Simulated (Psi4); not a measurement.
# [NO2]− (nitrite) at SCAN/6-311+G(d,p) (sweep point 7)

What is the vertical ionisation energy of [NO2]− (nitrite) at SCAN/6-311+G** (sweep point 7)? 

The calculation is run with Psi4 1.11.

4 further runs of the same task are left out: 4 set aside as unsound or not needed.

**1. Starting point**

[NO2]−: 3 atoms, total charge -1, spin state singlet. SMILES: `O=N[O-]`. Geometry: relaxed at PBE0-D4/def2-TZVPD.

Bond lengths: O1–N2 1.245 Å, N2–O3 1.245 Å. Angles: O1–N2–O3 116.8°.

**2. The energy at SCAN/6-311+G(d,p) (sweep point 7)**

Contents of input.inp:

```
memory 1.6 GB

molecule system {
  -1 1
  O      0.322840     0.992650     0.287620
  N      0.325750    -0.245400     0.151990
  O     -0.648590    -0.747260    -0.439610
  symmetry c1
}

set basis 6-311+G**
set puream true
set scf_type pk
set dft_radial_points 150
set dft_spherical_points 974

E, wfn = energy('scan', return_wfn=True)
```

Launch:

```console
$ psi4 -n 1 input.inp input.out
```

input.out:

```text
[...]
  Running in c1 symmetry.
[...]
  Nuclear repulsion =   63.552463700874910
[...]
  Multiplicity = 1
[...]
  Nalpha       = 12
  Nbeta        = 12
[...]
    Number of basis functions: 66
[...]
   @RKS iter   1:  -204.93076016942615   -2.52658e-01   1.13000e-02 ADIIS/DIIS
[...]
   @RKS iter   9:  -205.14954036186279   -2.61368e-07   2.19523e-07 DIIS
[...]
    Orbital Energies [Eh]
    ---------------------
    Doubly Occupied:
       1A    -18.713443     2A    -18.713438     3A    -14.054889
       4A     -0.895138     5A     -0.725651     6A     -0.332988
       7A     -0.208548     8A     -0.199979     9A     -0.186973
      10A     -0.033142    11A      0.001391    12A      0.042666
[...]
  @RKS Final Energy:  -205.14954036186279
   => Energetics <=
    Nuclear Repulsion Energy =             63.5524637008749096
    One-Electron Energy =                -413.7025682095052161
    Two-Electron Energy =                 169.1612817236689921
    DFT Exchange-Correlation Energy =     -24.1607175769014653
    Empirical Dispersion Energy =           0.0000000000000000
    VV10 Nonlocal Energy =                  0.0000000000000000
    Total Energy =                       -205.1495403618627904
[...]
 Multipole Moments:
 ------------------------------------------------------------------------------------
     Multipole            Electronic (a.u.)      Nuclear  (a.u.)        Total (a.u.)
 ------------------------------------------------------------------------------------
 L = 1.  Multiply by 2.5417464519 to convert [e a0] to [Debye]
 Dipole X            :          0.1014015           -0.0026610            0.0987404
 Dipole Y            :         -0.0696757            0.0018292           -0.0678465
 Dipole Z            :         -0.0000000           -0.0000000           -0.0000000
 Magnitude           :                                                    0.1198033
[...]
```

Run time: 26 s. Hardware: 1 thread of Intel Xeon at 2.70GHz, shared host; peak memory 1.2 GiB.

**3. Doublet neutral NO2**

Contents of input.in:

```
memory 1600 mb

molecule mol {
  0 2
  O      0.322840     0.992650     0.287620
  N      0.325750    -0.245400     0.151990
  O     -0.648590    -0.747260    -0.439610
  symmetry c1
}

set globals {
  basis 6-311+G**
  reference uks
  puream true
  scf_type pk
  dft_radial_points 150
  dft_spherical_points 974
  maxiter 100
}

energy_value, wavefunction = energy("scan", return_wfn=True)
print_variables()
```

Launch:

```console
$ psi4 -i input.in -o input.out -n 1
```

input.out:

```text
[...]
  Running in c1 symmetry.
[...]
  Nuclear repulsion =   63.552463700874910
[...]
  Multiplicity = 2
[...]
  Nalpha       = 12
  Nbeta        = 11
[...]
    Number of basis functions: 66
[...]
   @UKS iter   1:  -204.96560490945538   -2.87502e-01   7.95609e-03 DIIS/ADIIS
[...]
   @UKS iter  10:  -205.05535703251326   -6.35939e-09   3.79014e-07 DIIS
[...]
   @S^2 Observed:                7.557380399E-01
[...]
    Orbital Energies [Eh]
    ---------------------
    Alpha Occupied:
       1A    -19.068700     2A    -19.068695     3A    -14.411231
       4A     -1.235549     5A     -1.069037     6A     -0.667604
       7A     -0.537973     8A     -0.528719     9A     -0.522697
      10A     -0.351789    11A     -0.333408    12A     -0.313611
    Alpha Virtual:
      13A     -0.160626    14A      0.058258    15A      0.095197
      16A      0.110324    17A      0.112043    18A      0.166108
      19A      0.196974    20A      0.212729    21A      0.219528
      22A      0.236390    23A      0.249799    24A      0.254104
      25A      0.300168    26A      0.320610    27A      0.373085
[...]
  @UKS Final Energy:  -205.05535703251326
   => Energetics <=
    Nuclear Repulsion Energy =             63.5524637008749096
    One-Electron Energy =                -406.0791510959844572
    Two-Electron Energy =                 161.2924259460640144
    DFT Exchange-Correlation Energy =     -23.8210955834677129
    Empirical Dispersion Energy =           0.0000000000000000
    VV10 Nonlocal Energy =                  0.0000000000000000
    Total Energy =                       -205.0553570325132569
[...]
 Multipole Moments:
 ------------------------------------------------------------------------------------
     Multipole            Electronic (a.u.)      Nuclear  (a.u.)        Total (a.u.)
 ------------------------------------------------------------------------------------
 L = 1.  Multiply by 2.5417464519 to convert [e a0] to [Debye]
 Dipole X            :          0.1628426           -0.0026610            0.1601816
 Dipole Y            :         -0.1119240            0.0018292           -0.1100948
 Dipole Z            :          0.0000000           -0.0000000            0.0000000
 Magnitude           :                                                    0.1943682
[...]
```

Wall time 38 s (1 thread of Intel Xeon at 2.70GHz, shared host); peak memory 1.2 GiB.

**4. Results**

At SCAN/6-311+G** (sweep point 7):

| quantity | value |
| --- | --- |
| singlet [NO2]−: total energy | -205.14954 Eh |
| singlet [NO2]−: HOMO energy | 1.16 eV |
| singlet [NO2]−: LUMO energy | 4.47 eV |
| singlet [NO2]−: HOMO–LUMO gap (to an unbound level, set by the basis) | 3.31 eV |
| doublet neutral NO2: total energy | -205.05536 Eh |
| doublet neutral NO2: dipole moment | 0.49 D |
| doublet neutral NO2: HOMO energy (highest over α and β) | -8.12 eV |
| doublet neutral NO2: LUMO energy (lowest over α and β) | -6.42 eV |
| doublet neutral NO2: ⟨S²⟩ | 0.756 |
| vertical detachment energy (to the doublet neutral) | 2.563 eV |

**Reading.** The vertical ionisation energy comes to 2.56 eV (247 kJ/mol). −ε(HOMO) before ionisation, -1.16 eV, is 3.72 eV below this ionisation energy. The HOMO (singlet [NO2]−) lies at positive energy, 1.16 eV, as semi-local functionals often give for anions; only total energies tell whether the electron is bound.
